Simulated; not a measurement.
The input, for the program:

```yaml
crystal:
  periodic: [false, false, false]
  atoms:
    - {symbol: C, position_ang: [0.000000, 0.000000, 1.589133]}
    - {symbol: P, position_ang: [0.000000, 0.000000, -0.006567]}
    - {symbol: H, position_ang: [0.000000, 0.000000, -1.582567]}
basis:
  gaussian: {orbitals: 6-31G}
correlation: {method: sc_nevpt2, electrons: outside_noble_gas, active_space: {window: {electrons: 10, orbitals: 9}, shells: [{species: C, l: s, shell: 2}, {species: C, l: p, shell: 2}, {species: H, l: s, shell: 1}, {species: P, l: s, shell: 3}, {species: P, l: p, shell: 3}]}}
```

```sh
$ dft run in.yaml --threads 1 --pin off --events-out ev --progress --plain --max-ram 2393MiB
```

Log:

```
500 factors; integrals over basis functions are off by at most 5.1e-8 eV
mean field evaluation 1: about -10309.6746 eV, gradient 1.2e1 eV
mean field evaluation 2: about -10309.6781 eV, gradient 1.2e1 eV
mean field evaluation 4: about -10310.2864 eV, gradient 1.9e0 eV
mean field evaluation 8: about -10310.3330 eV, gradient 8.1e-4 eV
mean field -10310.33303259 eV, -378.8977503530 hartree, gradient 3.6e-6 eV, S^2 0.000000; 0 other end points of the search recorded, 0 dependent functions left out; unrestricted orbitals would lower it
reference -10310.33303259 eV, -378.8977503530 hartree; 11, 11 occupied and 13, 13 virtual orbitals, 500 factors
state -10314.72983139 eV, -379.0593297286 hartree
state -10314.72983139 eV, -379.0593297286 hartree; corrected -10315.66763072 eV, -379.0937932185 hartree
Total energy: -10315.66763072 eV, -379.0937932185 hartree
Checks for a lower state left out: starts, orbital_swaps
```

Natural occupations: 1.9865 1.9632 1.9044 1.9044 1.8900 0.1145 0.1095 0.1095 0.0181.

For the same geometry and basis full CI lies 324.1 meV lower.

Ran on 1 thread of Arm Neoverse V2, shared host: 2.9 s wall, 0.14 GiB peak host memory.
